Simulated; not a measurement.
## Counterpoise correction, worked out

The pair of HCl (SMILES Cl, atoms 1–2) and CS2 (SMILES S=C=S, atoms 3–5), both closed shells, in one local arrangement (a lower one may exist), relaxed at PBE0-D4/def2-TZVP:

Cl1  (-0.394, 0.119, -2.500)
H2  (0.350, -0.050, -1.466)
S3  (-1.431, 0.268, 1.789)
C4  (0.012, -0.022, 1.326)
S5  (1.463, -0.314, 0.851)
(Å)

Computed with an electronic-structure code (basis: def2-TZVPPD); correlated methods freeze the cores.

CCSD(T) total energies in eV:

| system | geometry | basis functions | energy |
| --- | --- | --- | --- |
| pair | pair | all | -35207.17468 |
| HCl | as in the pair | all (partner as ghosts) | -12526.32984 |
| CS2 | as in the pair | all (partner as ghosts) | -22680.78834 |
| HCl | as in the pair | its own | -12526.31868 |
| CS2 | as in the pair | its own | -22680.77515 |
| HCl | free (PBE0-D4 minimum) | its own | -12526.32009 |
| CS2 | free (PBE0-D4 minimum) | its own | -22680.77651 |

Task: Work out the interaction energy with and without the counterpoise correction, the superposition error, and the binding energy from the relaxed fragments.

Result: Without correction: -35207.17468 − (-12526.31868) − (-22680.77515) = -0.08085 eV.
With correction (each fragment in the whole basis): -35207.17468 − (-12526.32984) − (-22680.78834) = -0.05650 eV = -1.30 kcal/mol.
The superposition error is the difference, 0.02435 eV, 30 % of the uncorrected value: each fragment borrows its partner's functions.
Deformation from the free shapes: 0.00141 eV for HCl and 0.00136 eV for CS2.
Binding energy from relaxed fragments: -0.05650 + 0.00141 + 0.00136 = -0.05373 eV = -1.24 kcal/mol (electronic, without zero-point energy; negative means bound). For comparison, the corrected interaction energy by CCSD(T) at an estimated basis limit (MP2 extrapolated from triple and quadruple zeta, plus CCSD(T) − MP2 in triple zeta) is -0.076 eV; triple zeta with the correction binds less.

The T1 diagnostic stays at or below 0.021.

For scale, one of the runs: CCSD(T)/def2-TZVPPD, 207 basis functions, launched by `dft run in.yaml --threads 4 --pin off --events-out ev --progress --plain --max-ram 9574MiB`. The run took 40 s on 4 CPU threads of an Arm Neoverse V2 (shared host), with 2.5 GiB of host memory at its peak.
